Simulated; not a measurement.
A basis-limit estimate, worked out

An elementary step of CH₇N₃, singlet (CH₄N₂ ([NH][CH][NH2]) + NH₃ → CH₄N₂ ([NH][CH][NH2]) + NH₃; bonds formed: H1–N7, N5–H6; bonds broken: H1–N2, H6–N7). “Start” is the structure reached by relaxing down from the saddle towards the reactants; PBE0-D4/def2-TZVP structures. The saddle:

```
atom    x (Å)    y (Å)    z (Å)
  H1  -0.7635   0.2331   0.7965
  N2   0.6346   0.6528   0.9603
  C3   1.2594   0.2378  -0.1213
  H4   2.3342   0.4408  -0.2249
  N5   0.6389  -0.4125  -1.0830
  H6  -0.7605  -0.5209  -0.6496
  N7  -1.5617  -0.2949   0.1505
  H8   1.2331   1.1358   1.6114
  H9   1.2404  -0.6688  -1.8497
 H10  -2.2996   0.3184  -0.1709
 H11  -1.9554  -1.1217   0.5807
```

Basis: def2-TZVPP and def2-QZVPP; cores frozen in the correlated methods.

Energies in eV:

| quantity | saddle | start |
| --- | --- | --- |
| Hartree–Fock, triple zeta (X = 3) | -5587.02857 | -5588.55414 |
| Hartree–Fock, quadruple zeta (X = 4) | -5587.30255 | -5588.83269 |
| MP2 correlation, X = 3 | -22.96799 | -22.35268 |
| MP2 correlation, X = 4 | -24.52954 | -23.90749 |
| CCSD(T) correlation, X = 3 | -24.58158 | -24.05543 |

(1) Work out the barrier at the basis limit: extrapolate Hartree–Fock as E(X) = E∞ + A exp(−7.88 √X) and the MP2 correlation as E(X) = E∞ + B X^−2.97 (the exponents that Neese and Valeev fitted for def2-TZVPP and QZVPP), then add CCSD(T) − MP2 in triple zeta.

T1 diagnostic: at most 0.014.

## Answers

(1) Each step is linear, so take the differences first (saddle − start): Hartree–Fock 1.52557 (X = 3) and 1.53014 (X = 4); MP2 correlation -0.61531 and -0.62205; CCSD(T) correlation -0.52615.
Two points give E∞ = E(4) + w [E(4) − E(3)], with w = 1/(exp(7.88 (2 − √3)) − 1) = 0.1377 for Hartree–Fock and w = 1/((4/3)^2.97 − 1) = 0.7407 for the correlation.
Hartree–Fock: 1.53014 + 0.1377 × 0.00457 = 1.5308 eV.
MP2 correlation: -0.62205 + 0.7407 × (-0.00674) = -0.6270 eV.
CCSD(T) − MP2: -0.52615 − (-0.61531) = 0.0892 eV.
Sum: 1.5308 + (-0.6270) + 0.0892 = 0.9930 eV, or 22.90 kcal/mol. Plain CCSD(T) in triple zeta gives 0.9994 eV, so the larger basis shifts the result by -0.0064 eV.

Labels in which every atom is bracketed show which atoms are joined, not bond orders.

For scale, one of the runs: CCSD(T)/def2-TZVPP, 222 basis functions (an equivalent command: `dft run in.yaml --threads 4`). The run took 55 s on 4 CPU threads (shared host), with 3.7 GiB of host memory at its peak.
